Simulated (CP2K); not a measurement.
# AlH2O2 (SMILES [OH][Al][OH]): a first try and a second

Aim: the energy of AlH2O2 at PM6.

Program for the calculation: CP2K 2026.2.

2 further runs of the same task are left out: 2 set aside as unsound or not needed.

### 1 The system as given

AlH2O2: 5 atoms, total charge 0, spin state doublet. As SMILES, `[OH][Al][OH]`. The shape is that of a PBE0-D4/def2-TZVP optimisation. This is one conformer, not always the lowest.

Bond lengths: O1–Al2 1.696 Å, Al2–O3 1.703 Å, O1–H4 0.958 Å, O3–H5 0.956 Å. Angles: O1–Al2–O3 119.0°, Al2–O1–H4 122.5°, Al2–O3–H5 123.1°.

### 2 The input as first written

qs.inp reads:

```
&GLOBAL
    PROJECT_NAME qs
    RUN_TYPE OPT
    PRINT_LEVEL MEDIUM
&END

&FORCE_EVAL
    METHOD QUICKSTEP
    &DFT
        MULTIPLICITY 2
        UKS T
        &QS
            METHOD PM6
            EPS_DEFAULT 1.0E-10
            &SE
                &COULOMB
                    CUTOFF [angstrom] 50
                    RC_RANGE [angstrom] 0
                &END
                &EXCHANGE
                    CUTOFF [angstrom] 50
                    RC_RANGE [angstrom] 0
                &END
            &END
        &END
        &POISSON
            PERIODIC NONE
            POISSON_SOLVER ANALYTIC
        &END
        &SCF
            SCF_GUESS ATOMIC
            EPS_SCF 1.0E-07
            MAX_SCF 80
            &DIAGONALIZATION
                ALGORITHM STANDARD
            &END
            &MIXING
                METHOD DIRECT_P_MIXING
                ALPHA 0.4
            &END
        &END
        &PRINT
            &MOMENTS
                PERIODIC F
                REFERENCE COM
                MAX_MOMENT 1
            &END
            &MO ON
                ENERGIES T
                OCCUPATION_NUMBERS T
                NDIGITS 6
                &EACH
                    QS_SCF 0
                &END
                ADD_LAST NUMERIC
            &END
            &HIRSHFELD OFF
            &END
        &END
    &END
    &SUBSYS
        &CELL
            ABC 14 11.4 10.7
            PERIODIC NONE
        &END
        &COORD
            O     -1.573500    -0.324600    -0.237500
            Al     0.018500    -0.825100     0.065000
            O      1.249400     0.348300     0.160000
            H     -1.809700     0.595800    -0.359200
            H      2.165100     0.131800     0.330400
        &END
        &TOPOLOGY
            &CENTER_COORDINATES
            &END
        &END
    &END
&END
```

Command:

```console
$ OMP_NUM_THREADS=1 cp2k.psmp -i qs.inp > qs.out 2>&1
```

Standard output:

```text
*******************************************************************************
 *   ___                                                                       *
 *  /   \                                                                      *
 * [ABORT]                                                                     *
 *  \___/                    invalid value for enumeration:OPT                 *
 *    |                                                                        *
 *  O/|                                                                        *
 * /| |                                                                        *
 * / \                                     input/input_enumeration_types.F:215 *
 *******************************************************************************

 ===== Routine Calling Stack =====

            4 val_create_parsing
            3 section_vals_parse
            2 section_vals_parse
            1 read_input
```

Run time: 0.95 s. Hardware: 1 thread of Intel Xeon 6975P-C (Granite Rapids), shared host; peak memory 0.16 GiB.

### 3 Reading the log

The program refused the input.

The log says `\___/                    invalid value for enumeration:OPT`. Cause: unknown run type.

### 4 The mended input

molecule.inp reads:

```
&GLOBAL
    PROJECT molecule
    RUN_TYPE ENERGY
    PRINT_LEVEL MEDIUM
&END

&FORCE_EVAL
    METHOD QUICKSTEP
    &DFT
        CHARGE 0
        MULTIPLICITY 2
        UKS T
        &QS
            METHOD PM6
            EPS_DEFAULT 1.0E-10
            &SE
                &COULOMB
                    CUTOFF [angstrom] 50
                    RC_RANGE [angstrom] 0
                &END
                &EXCHANGE
                    CUTOFF [angstrom] 50
                    RC_RANGE [angstrom] 0
                &END
            &END
        &END
        &POISSON
            PERIODIC NONE
            POISSON_SOLVER ANALYTIC
        &END
        &SCF
            SCF_GUESS ATOMIC
            EPS_SCF 1.0E-07
            MAX_SCF 80
            &DIAGONALIZATION
                ALGORITHM STANDARD
            &END
            &MIXING
                METHOD DIRECT_P_MIXING
                ALPHA 0.4
            &END
        &END
        &PRINT
            &MOMENTS
                PERIODIC F
                REFERENCE COM
                MAX_MOMENT 1
            &END
            &MO ON
                ENERGIES T
                OCCUPATION_NUMBERS T
                NDIGITS 6
                &EACH
                    QS_SCF 0
                &END
                ADD_LAST NUMERIC
            &END
            &HIRSHFELD OFF
            &END
        &END
    &END
    &SUBSYS
        &CELL
            ABC [angstrom] 14 11.4 10.7
            PERIODIC NONE
        &END
        &COORD
            O     -1.573500    -0.324600    -0.237500
            Al     0.018500    -0.825100     0.065000
            O      1.249400     0.348300     0.160000
            H     -1.809700     0.595800    -0.359200
            H      2.165100     0.131800     0.330400
        &END
        &TOPOLOGY
            &CENTER_COORDINATES
            &END
        &END
    &END
&END
```

Command:

```console
$ OMP_NUM_THREADS=1 cp2k.psmp -i molecule.inp > molecule.out 2>&1
```

Standard output:

```text
CP2K| version string:                                       CP2K version 2026.2
[...]
 GLOBAL| Method name                                                        CP2K
[...]
 GLOBAL| Run type                                                         ENERGY
[...]
                             - Atoms:                                          5
[...]
                             - Spherical basis functions:                     19
[...]
 Number of electrons:                                                          9
[...]
     1 P_Mix/Diag. 0.40E+00    0.0     0.50348953       -20.6840875687 -2.07E+01
[...]
    20 DIIS/Diag.  0.68E-07    0.0     0.00000007       -24.3282834339  2.13E-14
  *** SCF run converged in    20 steps ***
  Core-core repulsion energy [eV]:                            606.97827996323792
  Core Hamiltonian energy [eV]:                             -1144.80051787181492
  Two-electron integral energy [eV]:                         -248.36804236344020
  Electronic energy [eV]:                                   -1268.98453905353495
  Total energy [eV]:                                         -662.00625909029714
  Atomic reference energy [eV]:                               657.94154709255918
  Heat of formation [kcal/mol]:                               -93.73449287329525
[...]
 SE_DIPOLE| Moment [Debye]         -1.76284671       0.79570326      -0.35848042
 SE_DIPOLE| Derivative [a.u.]       0.00000000       0.00000000       0.00000000
 ENERGY| Total FORCE_EVAL ( QS ) energy [hartree]            -24.328283433875917
[...]
```

Wall time 0.93 s (1 thread of Intel Xeon 6975P-C (Granite Rapids), shared host); peak memory 0.19 GiB.

### 5 What came out

Level: PM6.

```
                          quantity           value
                      total energy    -24.32828 Eh
                     dipole moment          1.97 D
HOMO energy (highest over α and β)        -8.06 eV
                 heat of formation  -93.7 kcal/mol
```
